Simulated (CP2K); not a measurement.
# BH2ClO (SMILES OBCl): PBE0/TZV2P-MOLOPT-PBE0-GTH (core potential)

What is the vertical singlet–triplet gap of BH2ClO at PBE0/TZV2P-MOLOPT-PBE0-GTH (core potential)? 

The calculation is run with CP2K 2026.2.

5 further runs of the same task are left out: 2 that didn't finish, 3 set aside as unsound or not needed.

## (1) Starting point

BH2ClO has 5 atoms, charge 0, and is taken as a singlet. SMILES: `OBCl`. The coordinates come from a PBE0-D4/def2-TZVP relaxation. This is one conformer, not always the lowest.

Bond lengths: O1–B2 1.340 Å, B2–Cl3 1.766 Å, O1–H4 0.963 Å, B2–H5 1.189 Å. Angles: O1–B2–Cl3 121.0°, O1–B2–H5 119.8°, Cl3–B2–H5 119.2°, B2–O1–H4 113.9°.

## (2) The energy at PBE0/TZV2P-MOLOPT-PBE0-GTH (core potential)

calc.inp reads:

```
&GLOBAL
    PROJECT calc
    RUN_TYPE ENERGY
    PRINT_LEVEL MEDIUM
&END GLOBAL

&FORCE_EVAL
    METHOD QS
    &DFT
        BASIS_SET_FILE_NAME BASIS_MOLOPT_UZH
        BASIS_SET_FILE_NAME BASIS_ADMM_UZH
        POTENTIAL_FILE_NAME POTENTIAL_UZH
        CHARGE 0
        MULTIPLICITY 1
        &QS
            METHOD GPW
            EPS_DEFAULT 1.0E-10
        &END QS
        ! plane-wave cutoff in Ry
        &MGRID
            CUTOFF 400
            REL_CUTOFF 50
            NGRIDS 4
        &END MGRID
        &POISSON
            PERIODIC NONE
            POISSON_SOLVER MULTIPOLE
        &END POISSON
        ! SCF settings
        &SCF
            SCF_GUESS ATOMIC
            EPS_SCF 1.0E-06
            MAX_SCF 100
            ADDED_MOS 3
            &DIAGONALIZATION
                ALGORITHM STANDARD
            &END DIAGONALIZATION
            &MIXING
                METHOD DIRECT_P_MIXING
                ALPHA 0.4
            &END MIXING
        &END SCF
        ! exchange and correlation
        &XC
            &XC_FUNCTIONAL
                &PBE
                    SCALE_X 0.75
                    SCALE_C 1.0
                &END PBE
            &END XC_FUNCTIONAL
            &HF
                FRACTION 0.25
                &SCREENING
                    EPS_SCHWARZ 1.0E-09
                    SCREEN_ON_INITIAL_P F
                &END SCREENING
                &INTERACTION_POTENTIAL
                    POTENTIAL_TYPE COULOMB
                &END INTERACTION_POTENTIAL
                &MEMORY
                    MAX_MEMORY 1050
                &END MEMORY
            &END HF
        &END XC
        &AUXILIARY_DENSITY_MATRIX_METHOD
            ADMM_TYPE ADMMS
            EXCH_CORRECTION_FUNC PBEX
        &END AUXILIARY_DENSITY_MATRIX_METHOD
        &PRINT
            &MOMENTS
                PERIODIC F
                REFERENCE COM
                MAX_MOMENT 1
            &END MOMENTS
            &MO ON
                ENERGIES T
                OCCUPATION_NUMBERS T
                NDIGITS 6
                &EACH
                    QS_SCF 0
                &END EACH
                ADD_LAST NUMERIC
            &END MO
            &HIRSHFELD OFF
            &END HIRSHFELD
        &END PRINT
    &END DFT
    ! structure
    &SUBSYS
        &CELL
            ABC [angstrom] 9.7 9.3 8
            PERIODIC NONE
        &END CELL
        &COORD
            UNIT bohr
            O     -1.6314006    -1.1689846    -0.0054802
            B      0.7162062    -0.2592704     0.2605932
            Cl     1.4902380     2.8270303    -0.7470087
            H     -2.7924483     0.0022677    -0.7742208
            H      2.3117020    -1.5403158     1.1878818
        &END COORD
        &TOPOLOGY
            &CENTER_COORDINATES
            &END CENTER_COORDINATES
        &END TOPOLOGY
        &KIND O
            BASIS_SET ORB TZV2P-MOLOPT-PBE0-GTH-q6
            BASIS_SET AUX_FIT admm-tzp-q6
            POTENTIAL GTH-PBE0-q6
        &END KIND
        &KIND B
            BASIS_SET ORB TZV2P-MOLOPT-PBE0-GTH-q3
            BASIS_SET AUX_FIT admm-tzp-q3
            POTENTIAL GTH-PBE0-q3
        &END KIND
        &KIND Cl
            BASIS_SET ORB TZV2P-MOLOPT-PBE0-GTH-q7
            BASIS_SET AUX_FIT admm-tzp-q7
            POTENTIAL GTH-PBE0-q7
        &END KIND
        &KIND H
            BASIS_SET ORB TZV2P-MOLOPT-PBE0-GTH-q1
            BASIS_SET AUX_FIT admm-tzp-q1
            POTENTIAL GTH-PBE0-q1
        &END KIND
    &END SUBSYS
&END FORCE_EVAL
```

Command:

```sh
$ OMP_NUM_THREADS=1 cp2k.psmp -i calc.inp > calc.out 2>&1
```

Output:

```text
CP2K| version string:                                       CP2K version 2026.2
[...]
 GLOBAL| Method name                                                        CP2K
[...]
 GLOBAL| Run type                                                         ENERGY
[...]
 DFT| Spin restricted Kohn-Sham (RKS) calculation                            RKS
 DFT| Multiplicity                                                             1
[...]
 DFT| Charge                                                                   0
[...]
 FUNCTIONAL| PBE:
 QS| Method:                                                                 GPW
[...]
 QS| Density cutoff [a.u.]:                                                200.0
[...]
 QS| Relative density cutoff [a.u.]:                                        25.0
[...]
                             - Atoms:                                          5
[...]
                             - Spherical basis functions:                    115
[...]
 Number of electrons:                                                         18
[...]
     1 P_Mix/Diag. 0.40E+00    2.5     2.28688954       -33.4323111520 -3.34E+01
[...]
    16 DIIS/Diag.  0.90E-06    1.5     0.00000068       -35.1013461476 -9.17E-12
  *** SCF run converged in    16 steps ***
[...]
  Overlap energy of the core charge distribution:               0.00000134404583
  Self energy of the core charge distribution:                -83.77713604214649
  Core Hamiltonian energy:                                     22.58721957524474
  Hartree energy:                                              34.29360844816193
  Exchange-correlation energy:                                 -6.31775628785392
  Hartree-Fock Exchange energy:                                -1.88728318500817
  Total energy:                                               -35.10134614755609
[...]
                     Mulliken Population Analysis
 #  Atom  Element  Kind  Atomic population                           Net charge
       1     O        1          6.163403                             -0.163403
       2     B        2          2.695228                              0.304772
       3     Cl       3          7.260985                             -0.260985
       4     H        4          0.854662                              0.145338
       5     H        4          1.025722                             -0.025722
 # Total charge                             18.000000                 -0.000000
[...]
  Dipole moment [Debye]
    X= -0.1039575E+01 Y=  0.1951771E+00 Z= -0.3506608E+00  Total=      1.1143490
 ENERGY| Total FORCE_EVAL ( QS ) energy [hartree]            -35.101346147556086
[...]
```

Wall time 26 s (1 thread of Arm Neoverse V2, shared host); peak memory 0.74 GiB.

## (3) The triplet

molecule.xyz reads:

```xyz
5

O     -0.863300    -0.618600    -0.002900
B      0.379000    -0.137200     0.137900
Cl     0.788600     1.496000    -0.395300
H     -1.477700     0.001200    -0.409700
H      1.223300    -0.815100     0.628600
```

mol.inp reads:

```
&GLOBAL
    PROJECT_NAME mol
    RUN_TYPE ENERGY
    PRINT_LEVEL MEDIUM
&END GLOBAL

&FORCE_EVAL
    METHOD Quickstep
    &DFT
        BASIS_SET_FILE_NAME BASIS_MOLOPT_UZH
        BASIS_SET_FILE_NAME BASIS_ADMM_UZH
        POTENTIAL_FILE_NAME POTENTIAL_UZH
        MULTIPLICITY 3
        LSD T
        # Quickstep
        &QS
            METHOD GPW
            EPS_DEFAULT 1.0E-10
        &END QS
        # plane-wave cutoff in Ry
        &MGRID
            CUTOFF 400
            REL_CUTOFF 50
            NGRIDS 4
        &END MGRID
        # no periodic images
        &POISSON
            PERIODIC NONE
            POISSON_SOLVER MULTIPOLE
        &END POISSON
        &SCF
            SCF_GUESS ATOMIC
            EPS_SCF 1.0E-06
            MAX_SCF 60
            ADDED_MOS 3
            &DIAGONALIZATION
                ALGORITHM STANDARD
            &END DIAGONALIZATION
            &MIXING
                METHOD DIRECT_P_MIXING
                ALPHA 0.4
            &END MIXING
        &END SCF
        # functional
        &XC
            &XC_FUNCTIONAL
                &PBE
                    SCALE_X 0.75
                    SCALE_C 1.0
                &END PBE
            &END XC_FUNCTIONAL
            # exact exchange
            &HF
                FRACTION 0.25
                &SCREENING
                    EPS_SCHWARZ 1.0E-09
                &END SCREENING
                &MEMORY
                    MAX_MEMORY 1050
                &END MEMORY
            &END HF
        &END XC
        &AUXILIARY_DENSITY_MATRIX_METHOD
            ADMM_TYPE ADMMS
            EXCH_CORRECTION_FUNC PBEX
        &END AUXILIARY_DENSITY_MATRIX_METHOD
        # extra output
        &PRINT
            &MOMENTS
                PERIODIC F
                REFERENCE COM
                MAX_MOMENT 1
            &END MOMENTS
            &MO ON
                ENERGIES T
                OCCUPATION_NUMBERS T
                NDIGITS 6
                &EACH
                    QS_SCF 0
                &END EACH
                ADD_LAST NUMERIC
            &END MO
            &HIRSHFELD OFF
            &END HIRSHFELD
        &END PRINT
    &END DFT
    &SUBSYS
        &CELL
            ABC 9.7 9.3 8
            PERIODIC NONE
        &END CELL
        &TOPOLOGY
            COORD_FILE_NAME molecule.xyz
            COORD_FILE_FORMAT XYZ
            &CENTER_COORDINATES
            &END CENTER_COORDINATES
        &END TOPOLOGY
        &KIND O
            BASIS_SET ORB TZV2P-MOLOPT-PBE0-GTH-q6
            BASIS_SET AUX_FIT admm-tzp-q6
            POTENTIAL GTH-PBE0-q6
        &END KIND
        &KIND B
            BASIS_SET ORB TZV2P-MOLOPT-PBE0-GTH-q3
            BASIS_SET AUX_FIT admm-tzp-q3
            POTENTIAL GTH-PBE0-q3
        &END KIND
        &KIND Cl
            BASIS_SET ORB TZV2P-MOLOPT-PBE0-GTH-q7
            BASIS_SET AUX_FIT admm-tzp-q7
            POTENTIAL GTH-PBE0-q7
        &END KIND
        &KIND H
            BASIS_SET ORB TZV2P-MOLOPT-PBE0-GTH-q1
            BASIS_SET AUX_FIT admm-tzp-q1
            POTENTIAL GTH-PBE0-q1
        &END KIND
    &END SUBSYS
&END FORCE_EVAL
```

Command:

```sh
$ OMP_NUM_THREADS=1 cp2k.psmp mol.inp > mol.out
```

Output:

```text
CP2K| version string:                                       CP2K version 2026.2
[...]
 GLOBAL| Method name                                                        CP2K
[...]
 GLOBAL| Run type                                                         ENERGY
[...]
 DFT| Spin unrestricted (spin-polarized) Kohn-Sham calculation               UKS
 DFT| Multiplicity                                                             3
[...]
 DFT| Charge                                                                   0
[...]
 FUNCTIONAL| PBE:
 QS| Method:                                                                 GPW
[...]
 QS| Density cutoff [a.u.]:                                                200.0
[...]
 QS| Relative density cutoff [a.u.]:                                        25.0
[...]
                             - Atoms:                                          5
[...]
                             - Spherical basis functions:                    115
[...]
 Number of electrons:                                                         10
[...]
     1 P_Mix/Diag. 0.40E+00    4.9     1.10685312       -33.8267739593 -3.38E+01
[...]
    54 DIIS/Diag.  0.39E-07    4.2     0.00000013       -34.8550689548 -1.35E-13
  *** SCF run converged in    54 steps ***
[...]
  Overlap energy of the core charge distribution:               0.00000134404642
  Self energy of the core charge distribution:                -83.77713604214649
  Core Hamiltonian energy:                                     22.74758301565376
  Hartree energy:                                              34.33812924066293
  Exchange-correlation energy:                                 -6.28932810018047
  Hartree-Fock Exchange energy:                                -1.87431841287082
  Total energy:                                               -34.85506895483469
[...]
  Ideal and single determinant S**2 :                    2.000000       2.007927
[...]
                     Mulliken Population Analysis
 #  Atom  Element  Kind  Atomic population (alpha,beta) Net charge  Spin moment
       1     O        1         3.154607     3.016596    -0.171203     0.138011
       2     B        2         2.032238     1.045830    -0.078067     0.986408
       3     Cl       3         3.799866     3.173453     0.026681     0.626413
       4     H        4         0.435276     0.426656     0.138067     0.008620
       5     H        4         0.578013     0.337465     0.084523     0.240548
 # Total charge and spin       10.000000     8.000000     0.000000     2.000000
[...]
  Dipole moment [Debye]
    X= -0.2770395E+00 Y=  0.1942638E+01 Z= -0.8647664E+00  Total=      2.1443909
 ENERGY| Total FORCE_EVAL ( QS ) energy [hartree]            -34.855068954834685
[...]
```

Run time: 3.7 min. Hardware: 1 thread of Arm Neoverse V2, shared host; peak memory 0.97 GiB.

## (4) Summary of results

At PBE0/TZV2P-MOLOPT-PBE0-GTH (core potential):

```
                                        quantity         value
                           singlet: total energy  -35.10135 Eh
                          singlet: dipole moment        1.11 D
                            singlet: HOMO energy      -9.14 eV
                            singlet: LUMO energy      -0.38 eV
                          singlet: HOMO–LUMO gap       8.76 eV
                           triplet: total energy  -34.85507 Eh
                          triplet: dipole moment        2.14 D
     triplet: HOMO energy (highest over α and β)      -2.86 eV
                                   triplet: ⟨S²⟩         2.008
vertical energy of the triplet above the singlet      6.702 eV
```

**Reading.** At this shape the triplet lies 6.70 eV (647 kJ/mol) above the singlet.
